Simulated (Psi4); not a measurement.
# C2H5N (ethanimine) at BLYP/6-311+G(d,p)

What is the vertical ionisation energy of C2H5N (ethanimine) at BLYP/6-311+G**? 

The results are computed with Psi4 1.11.

1 further run of the same task is left out (set aside as unsound or not needed).

### 1 The system as given

C2H5N has 8 atoms, charge 0, and is taken as a singlet. SMILES: `[H]/N=C\C`. Geometry: relaxed at PBE0-D4/def2-TZVP.

Bond lengths: C1–C2 1.493 Å, C2–N3 1.263 Å, C1–H4 1.094 Å, C1–H5 1.092 Å, C1–H6 1.094 Å, C2–H7 1.095 Å, N3–H8 1.023 Å. Angles: C1–C2–N3 127.9°, C1–C2–H7 115.5°, N3–C2–H7 116.6°, C2–C1–H4 110.3°, C2–C1–H5 111.6°, C2–C1–H6 110.3°, C2–N3–H8 110.6°, H4–C1–H5 109.0°, H4–C1–H6 106.6°, H5–C1–H6 108.9°.

### 2 The energy at BLYP/6-311+G(d,p)

run.py reads:

```python
import psi4

psi4.set_memory(1600000000)
psi4.set_num_threads(1)
psi4.core.set_output_file('run.log', False)

m = psi4.geometry("""
0 1
C     -0.471200     0.591900    -0.316000
C      0.663100    -0.171000     0.284300
N      0.697800    -1.395000     0.593600
H     -0.168400     1.032800    -1.270700
H     -1.342300    -0.045400    -0.480200
H     -0.756700     1.422800     0.336400
H      1.571900     0.409700     0.476500
H     -0.194200    -1.845700     0.376100
units angstrom
symmetry c1
""")

psi4.set_options({
    'basis': '6-311+G**',
    'reference': 'rks',
    'puream': True,
    'e_convergence': 1e-09,
    'd_convergence': 1e-08,
    'scf_type': 'pk',
    'dft_radial_points': 99,
    'dft_spherical_points': 590,
})

e_tot, wfn = psi4.energy('blyp', return_wfn=True)
psi4.oeprop(wfn, 'WIBERG_LOWDIN_INDICES', 'DIPOLE', 'MAYER_INDICES', title='BLYP')
print(f'total energy {e_tot:.8f} hartree = {e_tot * 27.211386:.5f} eV')
```

Command:

```console
python run.py
```

run.log:

```text
[...]
  Running in c1 symmetry.
[...]
  Nuclear repulsion =   71.159683989324563
[...]
  Multiplicity = 1
[...]
  Nalpha       = 12
  Nbeta        = 12
[...]
    Number of basis functions: 96
[...]
   @RKS iter   1:  -133.37424489780025   -3.39897e-02   1.11453e-02 DIIS/ADIIS
[...]
   @RKS iter  12:  -133.93414129495085   -2.10321e-12   3.06106e-09 DIIS
[...]
    Orbital Energies [Eh]
    ---------------------
    Doubly Occupied:
       1A    -13.987345     2A     -9.951355     3A     -9.915883
       4A     -0.825232     5A     -0.667386     6A     -0.532458
       7A     -0.418448     8A     -0.401572     9A     -0.388666
      10A     -0.340813    11A     -0.278365    12A     -0.220012
[...]
  @RKS Final Energy:  -133.93414129495085
   => Energetics <=
    Nuclear Repulsion Energy =             71.1596839893245630
    One-Electron Energy =                -320.2563172861968042
    Two-Electron Energy =                 134.7280473582499098
    DFT Exchange-Correlation Energy =     -19.5655553563284919
    Empirical Dispersion Energy =           0.0000000000000000
    VV10 Nonlocal Energy =                  0.0000000000000000
    Total Energy =                       -133.9341412949508481
[...]
 Multipole Moments:
 ------------------------------------------------------------------------------------
     Multipole            Electronic (a.u.)      Nuclear  (a.u.)        Total (a.u.)
 ------------------------------------------------------------------------------------
 L = 1.  Multiply by 2.5417464519 to convert [e a0] to [Debye]
 Dipole X            :          1.4031964           -2.0525805           -0.6493841
 Dipole Y            :         -1.6855259            2.3867711            0.7012452
 Dipole Z            :          0.9223325           -1.3301061           -0.4077736
 Magnitude           :                                                    1.0390976
[...]
```

Standard output:

```text
total energy -133.93414129 hartree = -3644.53362 eV
```

Wall time 20 s (1 thread of AMD EPYC 7B13 (Zen 3), shared host); peak memory 0.77 GiB.

### 3 The doublet cation: energy and forces at UBLYP/6-311+G(d,p)

input.json reads:

```json
{
  "schema_name": "qcschema_input",
  "schema_version": 1,
  "molecule": {
    "schema_name": "qcschema_molecule",
    "schema_version": 2,
    "symbols": ["C", "C", "N", "H", "H", "H", "H", "H"],
    "geometry": [-0.89043895, 1.11852889, -0.59715346, 1.25307739, -0.32314317, 0.53724914, 1.31865089, -2.63616794, 1.12174143, -0.31822988, 1.95170914, -2.40127499, -2.53657938, -0.08579357, -0.90744649, -1.42995576, 2.68870233, 0.63570387, 2.9704605, 0.77422079, 0.9004545, -0.36698481, -3.48786751, 0.710726],
    "molecular_charge": 1,
    "molecular_multiplicity": 2,
    "fix_symmetry": "c1"
  },
  "driver": "gradient",
  "model": {
    "method": "blyp",
    "basis": "6-311+G**"
  },
  "keywords": {
    "reference": "uks",
    "puream": true,
    "e_convergence": 1e-09,
    "d_convergence": 1e-08,
    "scf_type": "pk",
    "dft_radial_points": 99,
    "dft_spherical_points": 590,
    "maxiter": 100
  }
}
```

Command:

```console
psi4 --qcschema input.json -n 1 --memory 1600MB
```

stdout, cut to the lines that bear on the results:

```text
[...]
  Running in c1 symmetry.
[...]
  Nuclear repulsion =   71.159684048184786
[...]
  Multiplicity = 2
[...]
  Nalpha       = 12
  Nbeta        = 11
[...]
    Number of basis functions: 96
[...]
   @UKS iter   1:  -133.24006892447997    1.00186e-01   8.61280e-03 DIIS/ADIIS
[...]
   @UKS iter  14:  -133.57088582867524   -6.53699e-13   2.30956e-09 DIIS
[...]
   @S^2 Observed:                7.549001252E-01
[...]
  @UKS Final Energy:  -133.57088582867524
   => Energetics <=
    Nuclear Repulsion Energy =             71.1596840481847863
    One-Electron Energy =                -313.4096270940193563
    Two-Electron Energy =                 127.9153171324569485
    DFT Exchange-Correlation Energy =     -19.2362599152976053
    Empirical Dispersion Energy =           0.0000000000000000
    VV10 Nonlocal Energy =                  0.0000000000000000
    Total Energy =                       -133.5708858286752445
[...]
 Multipole Moments:
 ------------------------------------------------------------------------------------
     Multipole            Electronic (a.u.)      Nuclear  (a.u.)        Total (a.u.)
 ------------------------------------------------------------------------------------
 L = 1.  Multiply by 2.5417464519 to convert [e a0] to [Debye]
 Dipole X            :          1.8105436           -2.0525805           -0.2420369
 Dipole Y            :         -2.2115046            2.3867711            0.1752665
 Dipole Z            :          1.1989487           -1.3301061           -0.1311574
 Magnitude           :                                                    0.3263471
[...]
  -Total Gradient:
     Atom            X                  Y                   Z
    ------   -----------------  -----------------  -----------------
       1        0.026121435852     0.001634864714     0.009163211894
       2       -0.050298964191     0.008441123169    -0.020473029137
       3        0.038718765403    -0.045562044030     0.025220712929
       4       -0.008002231861     0.000871024827     0.004515733170
       5        0.003567250069     0.001647532944     0.000910146397
       6       -0.003308146573    -0.002241068177    -0.008320970096
       7       -0.007539992698    -0.007402608718    -0.000963669306
       8        0.000740621281     0.042612304464    -0.010052873099
[...]
```

The result, in JSON:

```text
{
 "driver": "gradient",
 "model": {
  "method": "blyp",
  "basis": "6-311+G**"
 },
 "success": true,
 "return_result": [0.026121435852287465, 0.001634864713771663, 0.009163211893987413, -0.05029896419149171, 0.00844112316879475, -0.02047302913715668, 0.0387187654025713, -0.04556204402971353, 0.02522071292909131, -0.008002231861001817, 0.0008710248268499893, 0.004515733169970976, 0.0035672500692201237, 0.0016475329435417518, 0.0009101463974066984, -0.00330814657330597, -0.0022410681768727236, -0.008320970095797298, -0.007539992698238962, -0.007402608718027309, -0.0009636693062553547, 0.0007406212813583779, 0.04261230446411439, -0.010052873099405224],
 "properties": {
  "calcinfo_nbasis": 96,
  "calcinfo_nmo": 96,
  "calcinfo_nalpha": 12,
  "calcinfo_nbeta": 11,
  "calcinfo_natom": 8,
  "nuclear_repulsion_energy": 71.15968404818479,
  "return_energy": -133.57088582867524,
  "return_gradient": [0.026121435852287465, 0.001634864713771663, 0.009163211893987413, -0.05029896419149171, 0.00844112316879475, -0.02047302913715668, 0.0387187654025713, -0.04556204402971353, 0.02522071292909131, -0.008002231861001817, 0.0008710248268499893, 0.004515733169970976, 0.0035672500692201237, 0.0016475329435417518, 0.0009101463974066984, -0.00330814657330597, -0.0022410681768727236, -0.008320970095797298, -0.007539992698238962, -0.007402608718027309, -0.0009636693062553547, 0.0007406212813583779, 0.04261230446411439, -0.010052873099405224],
  "scf_one_electron_energy": -313.40962709401936,
  "scf_two_electron_energy": 127.91531713245695,
  "scf_xc_energy": -19.236259915297605,
  "scf_dipole_moment": [-0.2420369079573086, 0.17526646416510605, -0.13115735487870817],
  "scf_total_energy": -133.57088582867524,
  "scf_total_gradient": [0.026121435852287465, 0.001634864713771663, 0.009163211893987413, -0.05029896419149171, 0.00844112316879475, -0.02047302913715668, 0.0387187654025713, -0.04556204402971353, 0.02522071292909131, -0.008002231861001817, 0.0008710248268499893, 0.004515733169970976, 0.0035672500692201237, 0.0016475329435417518, 0.0009101463974066984, -0.00330814657330597, -0.0022410681768727236, -0.008320970095797298, -0.007539992698238962, -0.007402608718027309, -0.0009636693062553547, 0.0007406212813583779, 0.04261230446411439, -0.010052873099405224],
  "scf_iterations": 14
 }
}
```

It took 43 s on 1 thread of AMD EPYC 7B13 (Zen 3), shared host; peak memory 0.77 GiB.

### 4 What came out

Level: BLYP/6-311+G**.

| quantity | value |
| --- | --- |
| singlet C2H5N: total energy | -133.93414 Eh |
| singlet C2H5N: dipole moment | 2.64 D |
| singlet C2H5N: HOMO energy | -5.99 eV |
| singlet C2H5N: LUMO energy | -1.12 eV |
| singlet C2H5N: HOMO–LUMO gap | 4.86 eV |
| doublet cation: total energy | -133.57089 Eh |
| doublet cation: HOMO energy (highest over α and β) | -15.21 eV |
| doublet cation: LUMO energy (lowest over α and β) | -13.74 eV |
| doublet cation: ⟨S²⟩ | 0.755 |
| doublet cation: largest force on an atom | 3.337 eV/Å |
| vertical ionisation energy (to the doublet cation) | 9.885 eV |

**Reading.** Removing an electron at fixed nuclei costs 9.88 eV (954 kJ/mol). The negative HOMO energy of the first species, 5.99 eV, lies 3.90 eV below that difference.
